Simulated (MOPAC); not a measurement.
**PM6-D3H4 run of NO (nitric oxide)**

What is the vertical ionisation energy of NO (nitric oxide) at PM6-D3H4? 

Program for the calculation: MOPAC 23.2.5.

15 further runs of the same task are left out: 3 that didn't finish, 12 set aside as unsound or not needed.

### Step 1. Starting point

NO: 2 atoms, total charge 0, spin state doublet. As SMILES, `[N]=O`. Geometry: optimised at PM6-D3H4.

Bond lengths: N1–O2 1.134 Å.

### Step 2. Vibrational wavenumbers at PM6-D3H4

The input, no.mop:

```
DOUBLET THERMO(200,600,200) UHF FORCE PM6-D3H4 AUX(PRECISION=6) T=10M THREADS=1
job NO
[N]=O
N     -0.436687 +1     0.215846 +1    -0.266467 +1
O      0.449824 +1    -0.228642 +1     0.283255 +1
```

Command:

```bash
$ mopac no.mop
```

no.out, shortened:

```text
MOPAC v23.2.5
PM6-D3H4 CALCULATION RESULTS
[...]
           Empirical Formula: N O  =     2 atoms
      MOLECULAR POINT GROUP   :   C*v
[...]
 DIPOLE           X         Y         Z       TOTAL
 POINT-CHG.     0.004     0.000     0.000     0.004
 HYBRID         0.811    -0.000    -0.000     0.811
 SUM            0.815    -0.000    -0.000     0.815
          GRADIENT NORM =   3.29408
                              **** WARNING ****
[...]
           GRADIENT NORM SHOULD BE LESS THAN ABOUT 1.0 FOR THERMO
[...]
          ZERO POINT ENERGY       2.903 KCAL/MOL
[...]
 FREQUENCY          2030.40         N 1 -- O 2        +100.0% (100.0%)    100.0%
[...]
   TEMP. (K)   PARTITION FUNCTION   H.O.F.    ENTHALPY  HEAT CAPACITY ENTROPY
                                   KCAL/MOL   CAL/MOLE    CAL/K/MOL  CAL/K/MOL
 298.00  VIB.     0.1000D+01                     0.3210     0.0106     0.0012
         ROT.     0.1180D+03                   592.1869     1.9872    11.4671
         INT.     0.1180D+03                   592.5078     1.9978    11.4683
         TRA.     0.1589D+27                  1480.4672     4.9680    36.1275
         TOT.                       27.722    2072.9750     6.9658    47.5958
 200.00  VIB.     0.1000D+01                     0.0026     0.0002     0.0000
         ROT.     0.7918D+02                   397.4409     1.9872    10.6746
[...]
           FORCE CONSTANT IN CARTESIAN COORDINATES (Millidynes/A)
    ATOM   CHEMICAL       X               Y               Z
   NUMBER   SYMBOL  FORCE CONSTANT  FORCE CONSTANT  FORCE CONSTANT
      1       N       18.140338       -0.012493       -0.012493
      2       O       18.140338       -0.012493       -0.012493
[...]
 * JOB ENDED NORMALLY *
[...]
```

Run time: 0.06 s. Hardware: 1 thread of AMD EPYC 9R45 (Zen 5), shared host.

### Step 3. The singlet cation: a single-point energy at PM6-D3H4

The input, job.mop:

```
DISP 1SCF CHARGE=1 PM6-D3H4 THREADS=1 AUX(PRECISION=6)


N     -0.436687 1     0.215846 1    -0.266467 1
O      0.449824 1    -0.228642 1     0.283255 1
```

Command:

```bash
$ mopac job.mop
```

job.out, shortened:

```text
MOPAC v23.2.5
PM6-D3H4 CALCULATION RESULTS
[...]
           Empirical Formula: N O  =     2 atoms
      MOLECULAR POINT GROUP   :   C*v
[...]
     SCF FIELD WAS ACHIEVED
[...]
                              SUM =        252.35687 KCAL/MOL = FINAL HEAT OF FORMATION
          TOTAL ENERGY            =       -458.61830 EV
          ELECTRONIC ENERGY       =       -734.80432 EV
          CORE-CORE REPULSION     =        276.18602 EV
          COSMO AREA              =         52.43 SQUARE ANGSTROMS
          COSMO VOLUME            =         34.55 CUBIC ANGSTROMS
          IONIZATION POTENTIAL    =         22.495430 EV
          HOMO LUMO ENERGIES (EV) =        -22.495 -9.673
          NO. OF FILLED LEVELS    =          5
          MOLECULAR WEIGHT        =         30.0061         POINT GROUP:  C*v
[...]
                             CARTESIAN COORDINATES
   1    N       -0.436687000     0.215846000    -0.266467000
   2    O        0.449824000    -0.228642000     0.283255000
           Empirical Formula: N O  =     2 atoms
      MOLECULAR POINT GROUP   :   C*v
[...]
              NET ATOMIC CHARGES AND DIPOLE CONTRIBUTIONS
  ATOM NO.   TYPE          CHARGE      No. of ELECS.   s-Pop       p-Pop
    1          N           0.514386        4.4856     1.86119     2.62442
    2          O           0.485614        5.5144     1.89882     3.61557
 DIPOLE           X         Y         Z       TOTAL
 POINT-CHG.    -0.203     0.102    -0.126     0.259
 HYBRID         0.642    -0.322     0.398     0.822
 SUM            0.440    -0.221     0.273     0.563
[...]
 * JOB ENDED NORMALLY *
[...]
```

Run time: 0.04 s. Hardware: 1 thread of AMD EPYC 9R45 (Zen 5), shared host.

### Step 4. Results

At PM6-D3H4:

```
                                          quantity           value
                run 2, PM6-D3H4: heat of formation   27.7 kcal/mol
              run 2, PM6-D3H4: harmonic wavenumber       2030 cm⁻¹
                run 2, PM6-D3H4: zero-point energy     12.1 kJ/mol
                      singlet cation: total energy    -16.85391 Eh
                       singlet cation: HOMO energy       -22.50 eV
                       singlet cation: LUMO energy        -9.67 eV
                     singlet cation: HOMO–LUMO gap        12.82 eV
                 singlet cation: heat of formation  252.4 kcal/mol
vertical ionisation energy (to the singlet cation)        9.741 eV
```

What this shows: The vertical ionisation energy comes to 9.74 eV (940 kJ/mol). The one mode (run 2, PM6-D3H4) is real, so the shape is a minimum at this level.
